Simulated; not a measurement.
Species: dichloro(difluoro)silane, sum formula SiCl2F2 (charge 0, singlet). SMILES: F[Si](F)(Cl)Cl
Coordinates optimised at B3LYP-D3(BJ)/def2-TZVP:
```xyz
5

Si    -0.0174    -0.3276     0.0117
F      0.0230    -1.2155     1.3135
F     -0.1563    -1.2966    -1.2238
Cl    -1.6227     0.8923     0.0862
Cl     1.7076     0.7074    -0.1433
```
Charge 0, spin multiplicity 1.


Wanted: enthalpy of formation at 298 K (from the atomisation energy, B3LYP-D3(BJ)/def2-TZVP harmonic zero-point and thermal terms from the program, and the atoms' enthalpies of formation in the G2/97 table, which holds older values for B and Si; no spin-orbit terms, and no core term in the frozen-core levels), in eV. Cores are frozen in the correlated levels unless marked. UHF or UKS for open shells. Spin-orbit coupling is left out. Non-relativistic. The coupled-cluster limit lacks core correlation, which all-electron functionals hold. Basis-set limits of correlation are two-point, X^-3; Hartree-Fock from the larger set (for Q and 5 zeta extrapolated as (X+1)exp(-9√X)).

| level | program | enthalpy of formation at 298 K (eV) | minus last row |
|---|---|---|---|
| revPBE/def2-TZVPD | unnamed code | -10.81 | 1.21 |
| PBE0/def2-TZVP | unnamed code | -11.36 | 0.66 |
| HSE06/def2-TZVPD | unnamed code | -11.36 | 0.66 |
| LC-wPBE-D4/def2-TZVPD | unnamed code + dftd4 | -11.70 | 0.32 |
| MP2/aug-cc-pV(D+d)Z | unnamed code | -11.10 | 0.92 |
| MP2/cc-pV(Q+d)Z | unnamed code | -12.78 | -0.76 |
| MP2/cc-pV(5+d)Z | unnamed code | -12.97 | -0.95 |
| SCS-MP2/6-31G | unnamed code | -4.40 | 7.62 |
| SCS-MP2/cc-pV(5+d)Z | unnamed code | -12.32 | -0.30 |
| CCSD/6-31G* | unnamed code | -9.65 | 2.37 |
| CCSD/cc-pV(T+d)Z | unnamed code | -10.61 | 1.41 |
| CCSD/aug-cc-pV(Q+d)Z | unnamed code | -11.28 | 0.74 |
| CCSD(T)/cc-pV(D+d)Z | unnamed code | -9.14 | 2.88 |
| CCSD(T)/cc-pV(T+d)Z | unnamed code | -11.02 | 1.00 |
| CCSD(T)/CBS(cc-pV(Q+d)Z,cc-pV(5+d)Z) | unnamed code | -12.02 | 0.00 |
